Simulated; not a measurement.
A run for the program: R-wB97X-V/def2-TZVPPD on CH4 (SMILES C). Files ending in .json are basis or fitting sets from the Basis Set Exchange.

Input:
```yaml
crystal:
  periodic: [false, false, false]
  atoms:
    - {symbol: C, position_ang: [-0.01987932, 0.01484188, -0.13400056]}
    - {symbol: H, position_ang: [-0.04396800, 0.02985984, -1.22286511]}
    - {symbol: H, position_ang: [-1.03698600, -0.05170507, 0.25018779]}
    - {symbol: H, position_ang: [0.55369735, -0.84723041, 0.20406149]}
    - {symbol: H, position_ang: [0.44769498, 0.92846061, 0.23092090]}
basis:
  gaussian:
    orbitals: def2-TZVPPD.json
hamiltonian:
  xc: {name: wB97X-V}
scf: {lower_state_search: off}
```

Output:

```
WARN dft: RAYON_NUM_THREADS=2 ignored (pool sized by the plan → 2); use --threads N
Functional definition: wB97X-V
these checks for a lower state are left out or cut short: stability, starts, cluster_reference, orbital_swaps, neighbouring_geometries, increment
integrals: 0.02 GiB planned
410 factors; their error is unknown
integrals: 0.05 GiB planned
151 factors; integrals over basis functions are off by at most 1.9e-5 eV
mean field: 0.29 GiB planned
mean field evaluation 1: about -1100.5145 eV, gradient 3.1e1 eV
mean field evaluation 2: about -1101.6149 eV, gradient 2.0e1 eV
mean field evaluation 4: about -1102.5193 eV, gradient 1.2e-1 eV
mean field evaluation 8: about -1102.5111 eV, gradient 4.2e-2 eV
mean field -1102.51111329 eV, -40.5165361044 hartree, gradient 4.4e-6 eV, S^2 0.000000; 0 other end points of the search recorded, 0 dependent functions left out
reference -1102.51111197 eV, -40.5165360560 hartree; 5, 5 occupied and 100, 100 virtual orbitals, 410 factors
Total energy: -1102.51111197 eV, -40.5165360560 hartree
Checks for a lower state left out: stability, starts, cluster_reference, orbital_swaps, neighbouring_geometries, increment
```

The run converged.

Cost: very roughly 1.9 core-seconds.
